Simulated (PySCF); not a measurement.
**PBE/def2-SVPD run of C2H3N (isocyanomethane)**

What is the vertical ionisation energy of C2H3N (isocyanomethane) at PBE/def2-SVPD? 

Program for the calculation: PySCF 2.14.0.

2 further runs of the same task are left out: 1 that didn't finish, 1 set aside as unsound or not needed.

### 1 The molecule

C2H3N: 6 atoms, total charge 0, spin state singlet. As SMILES, `[C-]#[N+]C`. Geometry: relaxed at GFN2-xTB.

Bond lengths: C1–N2 1.161 Å, N2–C3 1.396 Å, C3–H4 1.091 Å, C3–H5 1.091 Å, C3–H6 1.091 Å. Angles: C1–N2–C3 179.8°, N2–C3–H4 109.4°, N2–C3–H5 109.5°, N2–C3–H6 109.4°, H4–C3–H5 109.5°, H4–C3–H6 109.5°, H5–C3–H6 109.5°.

### 2 A single-point energy at PBE/def2-SVPD

run.py reads:

```python
from pyscf import gto, dft

system = gto.M(
    atom=[
    ('C', (0.795140, -1.710370, 0.877810)),
    ('N', (0.349100, -0.756470, 0.387710)),
    ('C', (-0.182290, 0.392490, -0.201380)),
    ('H', (-1.130340, 0.148150, -0.683830)),
    ('H', (0.517240, 0.775730, -0.946310)),
    ('H', (-0.348860, 1.150470, 0.566000)),
],
    max_memory=1860,
    verbose=3,
    charge=0,
    basis='def2-svpd',
)

ks = dft.RKS(system, xc='pbe')
ks.conv_tol = 1e-10
ks.grids.level = 5
ks.kernel()
if not ks.converged:
    ks = ks.newton().run(ks.mo_coeff, ks.mo_occ)

energy = ks.e_tot
print('Final energy', energy)
```

On the command line:

```sh
$ OMP_NUM_THREADS=1 python run.py
```

Log:

```text
converged SCF energy = -132.452330116647
Final energy -132.45233011664652
```

Run time: 9.6 s. Hardware: 1 thread of Arm Neoverse V1, shared host; peak memory 0.4 GiB.

### 3 The doublet cation

run.py reads:

```python
from pyscf import gto, dft

mol = gto.Mole()
mol.atom = [
    ('C', (0.795140, -1.710370, 0.877810)),
    ('N', (0.349100, -0.756470, 0.387710)),
    ('C', (-0.182290, 0.392490, -0.201380)),
    ('H', (-1.130340, 0.148150, -0.683830)),
    ('H', (0.517240, 0.775730, -0.946310)),
    ('H', (-0.348860, 1.150470, 0.566000)),
]
mol.basis = 'def2-svpd'
mol.charge = 1
mol.verbose = 3
mol.max_memory = 1860
mol.spin = 1
mol.build()

mf = dft.UKS(mol)
mf.xc = 'pbe'
mf.grids.level = 5
mf.conv_tol = 1e-10
mf.kernel()
if not mf.converged:
    mf = mf.newton().run(mf.mo_coeff, mf.mo_occ)

etot = mf.e_tot
print('Final energy', etot)
```

On the command line:

```sh
$ OMP_NUM_THREADS=1 python run.py
```

Log:

```text
WARN: HOMO -0.562011825767455 >= LUMO -0.561984232828333

converged SCF energy = -132.046359976146  <S^2> = 0.7788044  2S+1 = 2.0285999
Final energy -132.04635997614605
```

Wall time 22 s (1 thread of Arm Neoverse V1, shared host); peak memory 0.42 GiB.

### 4 Results

At PBE/def2-SVPD:

| quantity | value |
| --- | --- |
| singlet C2H3N: total energy | -132.45233 Eh |
| singlet C2H3N: dipole moment | 3.98 D |
| singlet C2H3N: HOMO energy | -6.94 eV |
| singlet C2H3N: LUMO energy | -0.34 eV |
| singlet C2H3N: HOMO–LUMO gap | 6.60 eV |
| doublet cation: total energy | -132.04636 Eh |
| doublet cation: HOMO energy (highest over α and β) | -15.73 eV |
| doublet cation: LUMO energy (lowest over α and β) | -14.73 eV |
| doublet cation: ⟨S²⟩ | 0.779 |
| vertical ionisation energy (to the doublet cation) | 11.047 eV |

**Reading.** The vertical ionisation energy comes to 11.05 eV (255 kcal/mol). −ε(HOMO) before ionisation, 6.94 eV, is 4.11 eV below this ionisation energy.
